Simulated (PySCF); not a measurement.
A side-by-side comparison of computed properties.

First species: C3H6ClFO.
InChI=1S/C3H6ClFO/c1-6-2-3(4)5/h3H,2H2,1H3/t3-/m1/s1

Second species: cyanoformaldehyde, C2HNO.
Cartesian coordinates in Å at the PBE0-D3(BJ)/def2-SVP level; atoms count from 1:
```xyz
5
C2HNO angstrom
N      1.9429   -0.1518    0.6029
C      0.8426   -0.0690    0.2526
C     -0.5555    0.0181   -0.1946
O     -1.1932    1.0281   -0.1214
H     -0.9620   -0.9359   -0.6016
```

Levels: CAM-B3LYP/def2-SVPD for dipole moment, HOMO energy, LUMO energy, HOMO–LUMO gap, static isotropic polarisability and electronic spatial extent ⟨r²⟩ about the centre of nuclear charge; TDDFT CAM-B3LYP/def2-SVPD for lowest singlet excitation; TDA CAM-B3LYP/def2-SVPD for lowest triplet excitation (Tamm–Dancoff); ΔSCF CAM-B3LYP/def2-SVPD for vertical ionisation energy; PBE0-D3(BJ)/def2-SVP for rotational constant A and rotational constant C. Geometries: PBE0-D3(BJ)/def2-SVP. Each species is one conformer at its optimised geometry, gas phase, non-relativistic unless stated; the electronic structure was computed with PySCF and density fitting.

Dipoles, sizes and rotational constants follow the conformer. The torsions of the flexible species, by atom-mapped SMILES:
- `[CH3:1][O:2][CH2:3][C@@H:4]([F:5])[Cl:6]`: C1–O2–C3–C4 -176°, O2–C3–C4–F5 66°

Values for the first species:

* Dipole moment: 2.64 D
* HOMO energy: -9.51 eV
* LUMO energy: 1.17 eV
* HOMO–LUMO gap: 10.68 eV
* Lowest singlet excitation: 7.41 eV
* Lowest triplet excitation (Tamm–Dancoff): 6.84 eV
* Static isotropic polarisability: 58.8 au
* Vertical ionisation energy: 10.48 eV
* Electronic spatial extent ⟨r²⟩ about the centre of nuclear charge: 929 bohr²
* Rotational constant A: 6.523 GHz
* Rotational constant C: 1.205 GHz

Problem. Estimate the same properties for the second species, and the change in each.

Solution. 
```
                                                         property      first      second  second less first
                                                    dipole moment     2.64 D      2.54 D            -0.10 D
                                                      HOMO energy   -9.51 eV   -10.83 eV           -1.32 eV
                                                      LUMO energy    1.17 eV    -2.02 eV           -3.19 eV
                                                    HOMO–LUMO gap   10.68 eV     8.81 eV           -1.87 eV
                                        lowest singlet excitation    7.41 eV     3.85 eV           -3.56 eV
                         lowest triplet excitation (Tamm–Dancoff)    6.84 eV     3.21 eV           -3.63 eV
                                  static isotropic polarisability    58.8 au     30.9 au           -27.9 au
                                       vertical ionisation energy   10.48 eV    12.01 eV           +1.53 eV
electronic spatial extent ⟨r²⟩ about the centre of nuclear charge  929 bohr²   253 bohr²         -676 bohr²
                                            rotational constant A  6.523 GHz  66.637 GHz        +60.114 GHz
                                            rotational constant C  1.205 GHz   4.676 GHz         +3.471 GHz
```

On the first: No computed singlet falls in the visible range (750 to 380 nm, 1.65 to 3.26 eV); S1 lies 4.15 eV above its blue end. The principal polarisabilities are 50.5, 53.6 and 72.3 au; their mean is the isotropic value.

On the second: No computed singlet falls in the visible range (750 to 380 nm, 1.65 to 3.26 eV); S1 lies 0.59 eV above its blue end. The vertical singlet–triplet gap S1 − T1 is 0.64 eV (TDDFT singlet less Tamm–Dancoff triplet; S1: HOMO→LUMO, weight 0.97; T1: HOMO→LUMO, weight 0.96).

Wall time of the runs with 5 to 12 atoms in the input: PBE0-D3(BJ)/def2-SVP geometry optimisation (2 runs), 9.5 to 39 s each; TDDFT CAM-B3LYP/def2-SVPD (2 runs), 11 to 96 s each. They ran on one thread of Arm Neoverse V1 or Arm Neoverse V2. The times give a sense of scale, and aren't a controlled comparison. The hosts were shared with other jobs.
